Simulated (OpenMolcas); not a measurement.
# CH4O2 (SMILES OCO): a chain of runs

We compute a single-point energy (singlet CH4O2, HF/ANO-S-MB), then the energy (singlet CH4O2, CASSCF(10,10)/ANO-S-VDZP), then the energy (singlet CH4O2, CASPT2(10,10)/ANO-S-VDZP), then the energy (triplet CH4O2, CASPT2(10,10)/ANO-S-VDZP) of CH4O2. 

Program for the calculation: OpenMolcas 26.06.

### 1 The structure to begin with

CH4O2 has 7 atoms, charge 0, and is taken as a singlet. As SMILES, `OCO`. The shape is that of a PBE0-D4/def2-TZVP optimisation. This is a higher conformer, about 15 kJ/mol above the lowest found by a separate search.

Bond lengths: O1–C2 1.397 Å, C2–O3 1.397 Å, O1–H4 0.960 Å, C2–H5 1.100 Å, C2–H6 1.090 Å, O3–H7 0.960 Å. Angles: O1–C2–O3 114.1°, O1–C2–H5 110.6°, O1–C2–H6 106.0°, O3–C2–H5 110.6°, O3–C2–H6 106.0°, C2–O1–H4 109.5°, C2–O3–H7 109.5°, H5–C2–H6 109.4°.

### 2 The energy at HF/ANO-S-MB (run 1)

step1.inp

```
&GATEWAY
 Coord
 7
 bohr
 O     -2.22925322    -0.83616602    -0.21550437
 C     -0.10739314     0.49654444     0.61606961
 O      2.12284274    -0.91623371     0.60682885
 H     -2.21113074    -0.93380816    -2.02778952
 H      0.13180840     2.24616627    -0.47921565
 H     -0.47124100     0.96759647     2.58718624
 H      2.76438586    -1.02408038    -1.08757518
 Basis=ANO-S-MB
 Group=NoSym

&SEWARD

&SCF
 PrOrbitals=0
```

Started as:

```console
export MOLCAS_MEM=1860
pymolcas step1.inp > step1.log
```

Output:

```text
--- Start Module: gateway ---
[...]
--- Stop Module: gateway /rc=_RC_ALL_IS_WELL_ ---
--- Start Module: seward ---
[...]
      Basis functions           19
--- Stop Module: seward /rc=_RC_ALL_IS_WELL_ ---
--- Start Module: scf ---
[...]
       Convergence after   9 Iterations
[...]
::    Total SCF energy                               -189.5914269160
[...]
      Total spin, S                                     0.0000000000
[...]
      Total electronic charge=   26.000000
      Total            charge=   -0.000000
[...]
      Dipole Moment (debye):
      Origin of the operator (angstrom)=   -0.0306   -0.2293    0.1393
                   X=  5.5673E-01               Y=  1.2075E+00               Z= -2.8247E+00           Total=  3.1220E+00
      Quadrupole Moment (debye*angstrom):
[...]
--- Stop Module: scf /rc=_RC_ALL_IS_WELL_ ---
[...]
```

Wall time 1.6 s (1 thread of Arm Neoverse V2, shared host); peak memory 0.37 GiB.

### 3 The energy at CASSCF(10,10)/ANO-S-VDZP (RICD fitting) (run 2)

step2.input

```
>>> EXPORT MOLCAS_PRINT=2
&GATEWAY
Coord
7
bohr
O     -2.22925322    -0.83616602    -0.21550437
C     -0.10739314     0.49654444     0.61606961
O      2.12284274    -0.91623371     0.60682885
H     -2.21113074    -0.93380816    -2.02778952
H      0.13180840     2.24616627    -0.47921565
H     -0.47124100     0.96759647     2.58718624
H      2.76438586    -1.02408038    -1.08757518
Basis=ANO-S-MB
Group=NoSym
&SEWARD
&RASSCF
FileOrb=$CurrDir/step1.ScfOrb
Spin=1
Nactel=10 0 0
Inactive=8
Ras2=10
OrbListing=Nothing
>>> COPY $Project.RunFile RUNFIL1
>>> COPY $Project.RasOrb INPORB
&GATEWAY
Coord
7
bohr
O     -2.22925322    -0.83616602    -0.21550437
C     -0.10739314     0.49654444     0.61606961
O      2.12284274    -0.91623371     0.60682885
H     -2.21113074    -0.93380816    -2.02778952
H      0.13180840     2.24616627    -0.47921565
H     -0.47124100     0.96759647     2.58718624
H      2.76438586    -1.02408038    -1.08757518
Basis=ANO-S-VDZP
Group=NoSym
RICD
&SEWARD
>>> COPY $Project.RunFile RUNFIL2
&EXPBAS
&RASSCF
FileOrb=$Project.ExpOrb
Spin=1
Nactel=10 0 0
Inactive=8
Ras2=10
OrbListing=Nothing
OrbAppear=Compact
```

Started as:

```console
export MOLCAS_MEM=1860
pymolcas step2.input > step2.log
```

Output:

```text
--- Start Module: gateway ---
[...]
--- Stop Module: gateway /rc=_RC_ALL_IS_WELL_ ---
[...]
      Basis functions           19
[...]
      Number of active orbitals                 10
[...]
      Spin quantum number                      0.0
[...]
      Active orbitals                           10
[...]
      Number of CSFs                         19404
[...]
      Number of root(s) required                 1
[...]
      Convergence after 22 iterations
[...]
      printout of CI-coefficients larger than  0.05 for root  1
      energy=    -189.695352
      conf/sym  1111111111     Coeff  Weight
             1  2222200000  -0.97189 0.94456
           129  22ud200u0d   0.05099 0.00260
           189  2ud2200u0d  -0.05480 0.00300
      Natural orbitals and occupation numbers for root  1
      sym 1:   1.980723   1.972078   1.971685   1.977651   1.984405   0.027243   0.021012   0.023874   0.018634   0.022696
      ************************************************************************************************************************
      *                                                    Final results                                                     *
[...]
::    RASSCF root number  1 Total energy:   -189.69535185
[...]
      Basis functions           62
[...]
--- Start Module: expbas ---
[...]
--- Stop Module: expbas /rc=_RC_ALL_IS_WELL_ ---
--- Start Module: rasscf ---
[...]
      Convergence after 19 iterations
[...]
      Natural orbitals and occupation numbers for root  1
      sym 1:   1.979236   1.974917   1.975315   1.977498   1.982763   0.026950   0.020257   0.022752   0.018712   0.021598
      ************************************************************************************************************************
      *                                                    Final results                                                     *
[...]
::    RASSCF root number  1 Total energy:   -190.07926163
[...]
      Total electronic charge=   26.000000
      Total            charge=   -0.000000
[...]
      Dipole Moment (debye):
      Origin of the operator (angstrom)=   -0.0306   -0.2293    0.1393
                   X=  4.8254E-01               Y=  1.4180E+00               Z= -2.4120E+00           Total=  2.8392E+00
      Quadrupole Moment (debye*angstrom):
[...]
--- Stop Module: rasscf /rc=_RC_ALL_IS_WELL_ ---
[...]
```

Wall time 12 s (1 thread of Arm Neoverse V2, shared host); peak memory 0.37 GiB.

Run 3 isn't shown in full; the table further down has it.

### 4 The triplet: the energy at CASPT2(10,10)/ANO-S-VDZP (RICD fitting, ipea shift 0.25 Eh, pt2 variant SS) (run 4)

step4.inp

```
* CH4O2 CASPT2

&GATEWAY
 Coord
 7
 angstrom
 O       -1.179670      -0.442480      -0.114040
 C       -0.056830       0.262760       0.326010
 O        1.123360      -0.484850       0.321120
 H       -1.170080      -0.494150      -1.073060
 H        0.069750       1.188620      -0.253590
 H       -0.249370       0.512030       1.369080
 H        1.462850      -0.541920      -0.575520
 Basis
 ANO-S-VDZP
 Group
 NoSym
 RICD

&SEWARD

&RASSCF
 FileOrb
 $CurrDir/step2.RasOrb
 Spin
 3
 Nactel
 10 0 0
 Inactive
 8
 Ras2
 10
 OrbListing
 Nothing
 OrbAppear
 Compact

&CASPT2
 Imaginary
 0.2
```

Started as:

```console
export MOLCAS_MEM=1860
pymolcas step4.inp > step4.log
```

Output:

```text
--- Start Module: gateway ---
[...]
--- Stop Module: gateway /rc=_RC_ALL_IS_WELL_ ---
[...]
      Basis functions           62
[...]
--- Start Module: rasscf ---
[...]
      Number of active orbitals                 10
[...]
      Spin quantum number                      1.0
[...]
      Active orbitals                           10
[...]
      Number of CSFs                         29700
[...]
      Number of root(s) required                 1
[...]
      Convergence after 62 iterations
[...]
      printout of CI-coefficients larger than  0.05 for root  1
      energy=    -189.818471
      conf/sym  1111111111     Coeff  Weight
             8  222u200u00  -0.97510 0.95082
          1728  202u220u00  -0.06260 0.00392
          1874  022u200u02   0.05477 0.00300
      Natural orbitals and occupation numbers for root  1
      sym 1:   1.977079   1.970035   1.980436   1.002330   1.976204   0.030800   0.025234   0.999889   0.014901   0.023093
      ************************************************************************************************************************
      *                                                    Final results                                                     *
[...]
::    RASSCF root number  1 Total energy:   -189.81847076
[...]
      Total electronic charge=   26.000000
      Total            charge=   -0.000000
[...]
      Dipole Moment (debye):
      Origin of the operator (angstrom)=   -0.0306   -0.2293    0.1393
                   X=  8.2900E-01               Y=  1.6232E+00               Z=  2.3561E+00           Total=  2.9788E+00
      Quadrupole Moment (debye*angstrom):
[...]
--- Stop Module: rasscf /rc=_RC_ALL_IS_WELL_ ---
[...]
--- Start Module: caspt2 ---
[...]
      E2 (Variational):          -0.3790033724
      Total energy:            -190.1974741300
[...]
      Reference weight:           0.90447
[...]
::    CASPT2 Root  1     Total energy:   -190.19747413
[...]
--- Stop Module: caspt2 /rc=_RC_ALL_IS_WELL_ ---
[...]
```

Wall time 34 s (1 thread of Arm Neoverse V2, shared host); peak memory 0.083 GiB.

### 5 Overview of the runs

```tsv
run	level	integral approximation	active rule	partner	energy (Eh)	dipole moment (D) of the reference	wall time
1	HF/ANO-S-MB	none	–	base	-189.591427	3.12	1.6 s
2	CASSCF(10,10)/ANO-S-VDZP (RICD fitting)	RICD	frontier window	base	-190.079262	2.84	12 s
3	CASPT2(10,10)/ANO-S-VDZP (RICD fitting, ipea shift 0.25 Eh, pt2 variant SS)	RICD	frontier window	base	-190.479798	2.84	12 s
4	CASPT2(10,10)/ANO-S-VDZP (RICD fitting, ipea shift 0.25 Eh, pt2 variant SS)	RICD	frontier window	triplet	–	–	34 s
```

### 6 What came out

```
                                                       quantity          value
                  run 3, CASPT2(10,10)/ANO-S-VDZP: total energy  -190.47980 Eh
run 3, CASPT2(10,10)/ANO-S-VDZP: dipole moment (CASSCF density)         2.84 D
```

In run 1 the basis is minimal, so the values are rough. All runs together took 60 s, the longest 34 s. 1 of the 4 runs ended normally but are set aside, since settings or state are in doubt.
